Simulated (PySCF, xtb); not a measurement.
One start, two levels: [CH3O]+ (intended: SMILES C=[OH+]), positions of C1 and O2 exchanged.

```xyz
5

C      0.4191     0.4568    -0.6137
O      0.0217    -0.2871     0.2712
H      0.7446    -1.0077     0.6816
H     -0.9954    -0.2887     0.6856
H     -0.1900     1.1267    -1.0246
```
Charge +1, spin multiplicity 1.

With GFN2-xTB in xtb the first stationary point (minimum) lies 48.8 kJ/mol below the start; it keeps the bonding that the shown geometry already has, which is not the intended one, SMILES [CH][OH2+]; point group Cs.

Q: What does PBE0-D3(BJ)/def2-SVP, restricted, density fitting (PySCF 2.14.0) give from the same start?

A: The same connectivity: the first stationary point (minimum) lies 110.7 kJ/mol below the start; it keeps the bonding that the shown geometry already has, which is not the intended one, SMILES [CH][OH2+]; point group Cs.
Distances (Å): C1–O2 1.376, C1–H5 1.114, O2–H3 0.988, O2–H4 0.996; angles (°): O2–C1–H5 102.3, C1–O2–H3 116.5, C1–O2–H4 128.8, H3–O2–H4 114.7. The multiplicity was held at 1; other spin states were not compared, and one may lie lower.
PBE0-D3(BJ): Another start of this set ends 347.1 kJ/mol lower at this level (the intended structure, SMILES C=[OH+]; Cs).
PBE0-D3(BJ): The restricted singlet is unstable at its end point: a broken-symmetry unrestricted one lies 4.86 kJ/mol lower (<S²> = 0.28), a sign of diradical character. Bonds are judged by distance (1.2 times the sum of covalent radii, 1.32 for bridging hydrogen, 1.5 where pieces are held stiffly; atoms across a flat four-ring of two O, N, S or halogen bridges, and doubly bridged s-block atoms, are not joined).
